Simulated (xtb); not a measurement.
xtb input (GFN1-xTB):

```bash
xtb mol.xyz --gfn 1 --opt tight --chrg 0 --uhf 0
```
mol.xyz:
```
7

O      1.20658869     0.36799909     0.00068002
C      0.00698858     0.45955660     0.00422978
H     -0.47792835     1.45963378     0.01456184
C     -0.93985031    -0.70428260    -0.00438795
H     -0.39648042    -1.64711033    -0.01432287
H     -1.58858758    -0.65218542     0.87499826
H     -1.59254277    -0.63597468    -0.87972837
```

End of the output:

```
   1 H    6 C           3     1.0890758     1.0895850     1.0880575
   6 C    8 O           1     1.1967175     1.1967175     1.1967175

optimized geometry written to: xtbopt.xyz

           -------------------------------------------------
          | TOTAL ENERGY              -11.060289157984 Eh   |
          | GRADIENT NORM               0.000042210531 Eh/α |
          | HOMO-LUMO GAP               4.405285319693 eV   |
           -------------------------------------------------

------------------------------------------------------------------------
------------------------------------------------------------------------
 total:
 SCF:
 ANC optimizer:
```
